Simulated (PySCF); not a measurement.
PySCF input:

```python
from pyscf import gto, scf, dft

mol = gto.M(
    atom='''
    C    -0.00000000   -0.00000000   -0.71905699
    N     0.00000000    0.00000000    0.41165659
    H     0.00000000    0.00000000    1.43274585
    ''',
    basis='def2-tzvpd',
    charge=1,
    spin=1,
    symmetry='C2v',
    verbose=4,
)

mf = dft.UKS(mol, xc='tpssh').density_fit(auxbasis='def2-universal-jkfit')
mf.grids.level = 3
mf.conv_tol = 1e-9
mf.max_cycle = 100
mf.max_memory = 1500
mf.kernel()
if not mf.converged:
    mf = mf.newton()
    mf.kernel(mf.make_rdm1())
mf.analyze()
```

### Question
What final total energy does it print?

### Answer
-93.00093 Eh (TPSSh/def2-TZVPD).
